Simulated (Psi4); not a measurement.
**One shape, several levels: doublet C3H3N−**

Aim: a comparison of 3 runs (UB3LYP/6-31G*, UHSE06/def2-SVPD, UOMP2/def2-SVPD) of doublet C3H3N−. 

The calculation is run with Psi4 1.11.

## Step 1: The system as given

C3H3N−: 7 atoms, total charge -1, spin state doublet. SMILES of the parent species: `[H]/N=C/C#C`. The coordinates come from a PBE0-D4/def2-TZVP relaxation. That shape belongs to the parent species and isn't relaxed for this state.

Bond lengths: N2–C3 1.269 Å, C3–C4 1.429 Å, C4–C5 1.201 Å, H1–N2 1.019 Å, C3–H6 1.096 Å, C5–H7 1.065 Å. Angles: N2–C3–C4 121.8°, C3–C4–C5 176.6°, N2–C3–H6 123.7°, C4–C3–H6 114.5°, H1–N2–C3 110.0°, C4–C5–H7 178.7°.

## Step 2: Energy and forces at UB3LYP/6-31G(d) (Cartesian functions) (run 1)

The input, c3h3n.in:

```
memory 2.2 GB

molecule {
  -1 2
  H
  N 1 1.019391
  C 2 1.268702 1 109.9768
  C 3 1.428603 2 121.76474 1 179.99907
  C 4 1.20138 2 156.22317 1 179.99244
  H 3 1.096137 2 123.74976 1 -0.00017
  H 5 1.064768 6 161.10192 3 -179.99547
  symmetry c1
  no_reorient
  no_com
}

set basis 6-31G*
set reference uks
set puream false
set e_convergence 1e-09
set d_convergence 1e-08
set scf_type pk
set dft_radial_points 99
set dft_spherical_points 590
set maxiter 100

result, w = gradient('b3lyp', return_wfn=True)
oeprop(w, 'MULLIKEN_CHARGES', 'LOWDIN_CHARGES', 'WIBERG_LOWDIN_INDICES', title='B3LYP')
```

Started as:

```sh
$ psi4 -n 1 c3h3n.in c3h3n.out
```

c3h3n.out:

```text
[...]
  Running in c1 symmetry.
[...]
  Nuclear repulsion =   90.453671146567757
[...]
  Multiplicity = 2
[...]
  Nalpha       = 15
  Nbeta        = 14
[...]
    Number of basis functions: 66
[...]
   @UKS iter   1:  -170.28025355612408   -1.31229e-01   1.37331e-02 ADIIS/DIIS
[...]
   @UKS iter  17:  -170.72350397093001   -7.10543e-13   3.40866e-09 DIIS
[...]
   @S^2 Observed:                7.561716822E-01
[...]
    Orbital Energies [Eh]
    ---------------------
    Alpha Occupied:
       1A    -14.040016     2A     -9.963614     3A     -9.948179
       4A     -9.935520     5A     -0.647775     6A     -0.516112
       7A     -0.403308     8A     -0.300438     9A     -0.257898
      10A     -0.198832    11A     -0.120315    12A     -0.047500
      13A     -0.039591    14A     -0.018240    15A      0.140399
    Alpha Virtual:
      16A      0.265962    17A      0.302827    18A      0.332689
      19A      0.352391    20A      0.370118    21A      0.531599
      22A      0.603574    23A      0.641560    24A      0.715272
      25A      0.739396    26A      0.764210    27A      0.821466
[...]
  @UKS Final Energy:  -170.72350397093001
   => Energetics <=
    Nuclear Repulsion Energy =             90.4536711465677570
    One-Electron Energy =                -415.4863581925292237
    Two-Electron Energy =                 174.1716899136530685
    DFT Exchange-Correlation Energy =     -19.8625068386216519
    Empirical Dispersion Energy =           0.0000000000000000
    VV10 Nonlocal Energy =                  0.0000000000000000
    Total Energy =                       -170.7235039709300111
[...]
 Multipole Moments:
 ------------------------------------------------------------------------------------
     Multipole            Electronic (a.u.)      Nuclear  (a.u.)        Total (a.u.)
 ------------------------------------------------------------------------------------
 L = 1.  Multiply by 2.5417464519 to convert [e a0] to [Debye]
 Dipole X            :         -0.0000491            0.0000625            0.0000135
 Dipole Y            :          0.1670570           -0.8078741           -0.6408171
 Dipole Z            :          0.8000636           -0.8755869           -0.0755233
 Magnitude           :                                                    0.6452521
[...]
  -Total Gradient:
     Atom            X                  Y                   Z
    ------   -----------------  -----------------  -----------------
       1        0.000000337509     0.001169364330     0.006116695202
       2        0.000000393861    -0.107005556948     0.038306695436
       3       -0.000000101046     0.091381686303    -0.063068670212
       4        0.000001110244    -0.012347675318     0.090866698044
       5       -0.000002737687     0.019509321722    -0.075192398564
       6        0.000000504017     0.008011163443     0.001969562176
       7        0.000000492994    -0.000719916751     0.001001622044
[...]
  Mulliken Charges: (a.u.)
   Center  Symbol    Alpha    Beta     Spin     Total
       1     H     0.40091  0.41990 -0.01900  0.17919
       2     N     4.05740  3.61911  0.43829 -0.67651
       3     C     3.24932  2.96783  0.28149 -0.21715
       4     C     2.80777  2.82528 -0.01750  0.36695
       5     C     3.52997  3.16909  0.36087 -0.69906
       6     H     0.49311  0.51533 -0.02222 -0.00844
       7     H     0.46153  0.48346 -0.02193  0.05502
   Total alpha = 15.00000, Total beta = 14.00000, Total charge = -1.00000
  Lowdin Charges: (a.u.)
[...]
```

Wall time 20 s (1 thread of Intel Xeon 6975P-C (Granite Rapids), shared host); peak memory 0.9 GiB.

## Step 3: The energy at UHSE06/def2-SVPD (run 2)

The input, c3h3n.inp:

```
memory 2200 MB

molecule {
  -1 2
  H      0.841710    -2.014980     1.203370
  N      0.102900    -1.529480     0.695820
  C      0.496610    -0.371020     0.360310
  C     -0.343680     0.528040    -0.365300
  C     -0.996310     1.332180    -0.974190
  H      1.491240     0.025700     0.594490
  H     -1.592480     2.029580    -1.514510
  units angstrom
  symmetry c1
  no_reorient
  no_com
}

set reference uks
set puream true
set e_convergence 1e-09
set d_convergence 1e-08
set scf_type pk
set dft_radial_points 99
set dft_spherical_points 590
set maxiter 100

energy('hse06/def2-SVPD')
```

Started as:

```sh
$ psi4 -n 1 c3h3n.inp c3h3n.out
```

c3h3n.out:

```text
[...]
  Running in c1 symmetry.
[...]
  Nuclear repulsion =   90.453680095321630
[...]
  Multiplicity = 2
[...]
  Nalpha       = 15
  Nbeta        = 14
[...]
    Number of basis functions: 104
[...]
   @UKS iter   1:  -169.99491131164496   -1.30218e-01   8.39051e-03 ADIIS/DIIS
[...]
   @UKS iter  17:  -170.44388792838609    1.15676e-11   4.71287e-09 DIIS
[...]
   @S^2 Observed:                7.578011365E-01
[...]
    Orbital Energies [Eh]
    ---------------------
    Alpha Occupied:
       1A    -14.116992     2A    -10.023875     3A    -10.008515
       4A     -9.995604     5A     -0.677707     6A     -0.542891
       7A     -0.426739     8A     -0.316772     9A     -0.282572
      10A     -0.225417    11A     -0.151930    12A     -0.074498
      13A     -0.069524    14A     -0.045754    15A      0.109074
    Alpha Virtual:
      16A      0.172634    17A      0.186908    18A      0.226467
      19A      0.237814    20A      0.251840    21A      0.270979
      22A      0.309431    23A      0.327904    24A      0.328913
      25A      0.343227    26A      0.371513    27A      0.378756
[...]
  @UKS Final Energy:  -170.44388792838609
   => Energetics <=
    Nuclear Repulsion Energy =             90.4536800953216300
    One-Electron Energy =                -414.5308872372174278
    Two-Electron Energy =                 172.4955556249534823
    DFT Exchange-Correlation Energy =     -18.8622364114437922
    Empirical Dispersion Energy =           0.0000000000000000
    VV10 Nonlocal Energy =                  0.0000000000000000
    Total Energy =                       -170.4438879283860899
[...]
 Multipole Moments:
 ------------------------------------------------------------------------------------
     Multipole            Electronic (a.u.)      Nuclear  (a.u.)        Total (a.u.)
 ------------------------------------------------------------------------------------
 L = 1.  Multiply by 2.5417464519 to convert [e a0] to [Debye]
 Dipole X            :          7.5740428           -6.8020881            0.7719547
 Dipole Y            :          3.8536262           -3.2708514            0.5827748
 Dipole Z            :          1.4266349           -1.3624736            0.0641613
 Magnitude           :                                                    0.9693591
[...]
```

It took 55 s on 1 thread of Intel Xeon 6975P-C (Granite Rapids), shared host; peak memory 1.1 GiB.

## Step 4: The energy at UOMP2/def2-SVPD (density fitting for correlation) (run 3)

The input, c3h3n.py:

```python
import psi4

psi4.set_memory('2200 MB')
psi4.set_num_threads(1)
psi4.set_output_file('psi4.out', False)

molecule = psi4.geometry("""
-1 2
H      1.59060138    -3.80776035     2.27403973
N      0.19445282    -2.89029831     1.31490923
C      0.93845689    -0.70112619     0.68088722
C     -0.64946107     0.99785098    -0.69031695
C     -1.88275304     2.51745535    -1.84095229
H      2.81803519     0.04856596     1.12342328
H     -3.00935106     3.83535035    -2.86200911
units au
symmetry c1
no_reorient
no_com
""")

psi4.set_options({
    'reference': 'uhf',
    'puream': True,
    'e_convergence': 1e-09,
    'd_convergence': 1e-08,
    'scf_type': 'pk',
    'num_frozen_docc': 4,
    'maxiter': 100,
})

e = psi4.energy('omp2/def2-SVPD', molecule=molecule)
print(f'total energy {e:.8f} hartree = {e * 27.211386:.5f} eV')
```

Started as:

```sh
$ python c3h3n.py
```

psi4.out:

```text
[...]
  Running in c1 symmetry.
[...]
  Nuclear repulsion =   90.453680149205283
[...]
  Multiplicity = 2
[...]
  Nalpha       = 15
  Nbeta        = 14
[...]
    Number of basis functions: 104
[...]
   @UHF iter   1:  -169.36038711116410   -8.01961e-01   5.04115e-03 ADIIS/DIIS
[...]
   @UHF iter  22:  -169.53381514371986   -1.23919e-11   9.14803e-09 DIIS
[...]
   @S^2 Observed:                8.162522857E-01
[...]
    Orbital Energies [Eh]
    ---------------------
    Alpha Occupied:
       1A    -15.298316     2A    -11.031311     3A    -11.026855
       4A    -11.012912     5A     -0.970695     6A     -0.811590
       7A     -0.658427     8A     -0.508333     9A     -0.453836
      10A     -0.397959    11A     -0.316767    12A     -0.213779
      13A     -0.204325    14A     -0.190081    15A      0.006319
    Alpha Virtual:
      16A      0.241988    17A      0.272860    18A      0.311597
      19A      0.342463    20A      0.368763    21A      0.392438
      22A      0.413134    23A      0.428746    24A      0.437181
      25A      0.452220    26A      0.485396    27A      0.494001
[...]
  @UHF Final Energy:  -169.53381514371986
   => Energetics <=
    Nuclear Repulsion Energy =             90.4536801492052831
    One-Electron Energy =                -414.1258248840825900
    Two-Electron Energy =                 154.1383295911574294
    Total Energy =                       -169.5338151437198633
  UHF NO Occupations:
  HONO-2 :   13  A 1.9945810
  HONO-1 :   14  A 1.9789008
[...]
 Multipole Moments:
 ------------------------------------------------------------------------------------
     Multipole            Electronic (a.u.)      Nuclear  (a.u.)        Total (a.u.)
 ------------------------------------------------------------------------------------
 L = 1.  Multiply by 2.5417464519 to convert [e a0] to [Debye]
 Dipole X            :          7.5042194           -6.8020881            0.7021313
 Dipole Y            :          4.0130285           -3.2708514            0.7421771
 Dipole Z            :          1.3301182           -1.3624736           -0.0323554
 Magnitude           :                                                    1.0221850
[...]
	Warning: cc_lambda option is changed to TRUE
	For this residual convergence, default PCG convergence is:     1.00e-07
[...]
	DF-SCS-MP2 Total Energy (a.u.)     :  -170.08744307810102
	DF-SOS-MP2 Total Energy (a.u.)     :  -170.07921824703203
[...]
	DF-SCS-OMP2 Total Energy (a.u.)    :  -170.09888283498080
	DF-SOS-OMP2 Total Energy (a.u.)    :  -170.04593789497630
	DF-SCS(N)-OMP2 Total Energy (a.u.) :  -169.80036499018240
[...]
	DF-OMP2 Total Energy (a.u.)        :  -170.11725235066069
[...]
```

On the terminal:

```text
total energy -170.11725235 hartree = -4629.12622 eV
```

It took 44 s on 1 thread of Intel Xeon 6975P-C (Granite Rapids), shared host; peak memory 0.41 GiB.

## Step 5: All runs side by side

```tsv
run	level	task	Cartesian functions	energy (Eh)	HOMO energy (eV)	LUMO energy (eV)	⟨S²⟩	wall time
1	UB3LYP/6-31G* (Cartesian functions)	gradient	yes	-170.723504	3.82	6.45	0.756	20 s
2	UHSE06/def2-SVPD	energy	no	-170.443888	2.97	4.70	0.758	55 s
3	UOMP2/def2-SVPD (density fitting for correlation)	energy	no	-170.117252	0.17	6.58	0.816	44 s
```

## Step 6: Results

| quantity | value |
| --- | --- |
| run 3: total energy | -170.11725 Eh |
| run 3: HOMO energy (Hartree–Fock orbitals) (highest over α and β) | 0.17 eV |
| run 3: LUMO energy (Hartree–Fock orbitals) (lowest over α and β) | 6.58 eV |
| run 3: correlation energy (4 core orbitals frozen) | -583.4 mEh |
| run 3: ⟨S²⟩ of the reference determinant | 0.816 |

In words: Totals of different functionals can't be ranked against each other. In runs 1, 2, 3 the HOMO lies above zero, so the outermost electron may be held by the basis alone. All runs together took 2 min, the longest 55 s.
